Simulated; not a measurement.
Species: C2H3N, SMILES `C=C[N]` (charge 0, multiplicity 3).

Task: Give a relaxed geometry from the program with B3LYP-D3(BJ)/def2-TZVP.

Result: One answer among several that fit: the end point of this relaxation (other conformers can exist; outside a Z-matrix the atoms follow the SMILES, hydrogens last).
Bond lengths (Å): C1–C2 1.395, C1–H4 1.081, C1–H5 1.080, C2–N3 1.292, C2–H6 1.097. Angles (°): C2–C1–H4 120.4, C2–C1–H5 120.6, H4–C1–H5 119.0, C1–C2–N3 124.5, C1–C2–H6 118.6, N3–C2–H6 116.9.
